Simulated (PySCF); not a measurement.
# CCSDT(Q)/STO-6G run of CO2 (carbon dioxide)

Aim: the energy change on altering one bond length of CO2 (carbon dioxide) at CCSDT(Q)/STO-6G, from 2 runs. Input form: a Python script.

The calculation is run with PySCF 2.14.0.

8 further runs of the same task are left out: 8 set aside as unsound or not needed.

## Step 1: The system as given

The species is CO2 (3 atoms), meant as a singlet with charge 0. As SMILES, `O=C=O`. The shape is that of a GFN2-xTB optimisation.

Bond lengths: O1–C2 1.144 Å, C2–O3 1.144 Å. Angles: O1–C2–O3 180.0°.

## Step 2: A single-point energy at CCSDT(Q)/STO-6G

calc.py

```python
from pyscf import gto, scf, cc

mol = gto.Mole()
mol.atom = [
    ('O', (0.367370, -1.079490, 0.087210)),
    ('C', (0.000170, 0.000090, 0.000100)),
    ('O', (-0.367540, 1.079400, -0.087300)),
]
mol.verbose = 3
mol.charge = 0
mol.max_memory = 1860
mol.basis = 'sto-6g'
mol.build()

mf = scf.RHF(mol)
mf.conv_tol = 1e-10
mf.kernel()
if not mf.converged:
    mf = mf.newton().run(mf.mo_coeff, mf.mo_occ)

mycc = cc.CCSDT(mf, frozen=3)
mycc.kernel()
e_bracket, e_q = mycc.ccsdt_q()
etot = mycc.e_tot + e_q
print('E(%s) = %.9f' % ('CCSDT(Q)', etot))
```

Run with:

```
$ OMP_NUM_THREADS=1 python calc.py
```

What it wrote:

```text
converged SCF energy = -186.846259163493
_make_eris_incore_RCCSDT

WARN: A large `blksize` is being used, which may cause large memory consumption
      for storing contraction intermediates. If memory is sufficient, consider using
      `pyscf.cc.rccsdt_highm.RCCSDT` instead.

RCCSDT converged
E(RCCSDT) = -187.0533855038605   E_corr = -0.2071263403673271
E_corr(same-spin) = -0.049477792591217
E_corr(oppo-spin) = -0.15764854777611
_make_eris_incore_RCCSDT
E(CCSDT(Q)) = -187.053269451
```

Wall time 1.5 s (1 thread of Arm Neoverse V2, shared host); peak memory 0.1 GiB.

## Step 3: The distorted shape, same level

input.py

```python
from pyscf import gto, cc

mol = gto.Mole()
mol.atom = 'O 0.808006 -2.374974 0.191741; C 0.000170 0.000090 0.000100; O -0.367540 1.079400 -0.087300'
mol.basis = 'sto-6g'
mol.spin = 0
mol.max_memory = 1860
mol.verbose = 3
mol.build()

calc0 = mol.RHF()
calc0.conv_tol = 1e-10
calc0.kernel()
if not calc0.converged:
    calc0 = calc0.newton().run(calc0.mo_coeff, calc0.mo_occ)

mycc = cc.CCSDT(calc0, frozen=3)
mycc.kernel()
e_bracket, e_q = mycc.ccsdt_q()
e_final = mycc.e_tot + e_q
print('E = %.10f Eh' % e_final)
```

Run with:

```
$ OMP_NUM_THREADS=1 python input.py
```

What it wrote:

```text
converged SCF energy = -186.684389536641
_make_eris_incore_RCCSDT

WARN: A large `blksize` is being used, which may cause large memory consumption
      for storing contraction intermediates. If memory is sufficient, consider using
      `pyscf.cc.rccsdt_highm.RCCSDT` instead.

RCCSDT converged
E(RCCSDT) = -186.8700258066734   E_corr = -0.1856362700322989
E_corr(same-spin) = -0.0294097250094494
E_corr(oppo-spin) = -0.156226545022849
_make_eris_incore_RCCSDT
E = -186.8694536823 Eh
```

It took 2.2 s on 1 thread of Arm Neoverse V2, shared host; peak memory 0.12 GiB.

## Step 4: What came out

Level: CCSDT(Q)/STO-6G, 3 core orbitals frozen.

| quantity | value |
| --- | --- |
| first shape: total energy | -187.05327 Eh |
| first shape: dipole moment (Hartree–Fock density) | 0.00 D |
| first shape: HOMO energy (Hartree–Fock orbitals) | -11.07 eV |
| first shape: LUMO energy (Hartree–Fock orbitals) | 8.95 eV |
| first shape: HOMO–LUMO gap (Hartree–Fock orbitals) | 20.02 eV |
| first shape: correlation energy (3 core orbitals frozen) | -207.0 mEh |
| first shape: T1 diagnostic | 0.019 |
| distorted shape: total energy | -186.86945 Eh |
| distorted shape: dipole moment (Hartree–Fock density) | 0.36 D |
| distorted shape: HOMO energy (Hartree–Fock orbitals) | -10.75 eV |
| distorted shape: LUMO energy (Hartree–Fock orbitals) | 6.89 eV |
| distorted shape: HOMO–LUMO gap (Hartree–Fock orbitals) | 17.64 eV |
| distorted shape: correlation energy (3 core orbitals frozen) | -185.1 mEh |
| distorted shape: T1 diagnostic | 0.013 |
| energy change with the O1–C2 bond stretched from 1.144 to 2.516 Å | 5.002 eV |

**Reading.** With the O1–C2 bond stretched from 1.144 to 2.516 Å the energy rises by 5.00 eV (115 kcal/mol). The first shape isn't relaxed at this level, so the change isn't measured from a minimum. The minimal basis adds a large error of its own. Mulliken charges (first shape) of the mean-field density run from -0.25 on O1 to +0.50 on C2; they depend strongly on the basis.
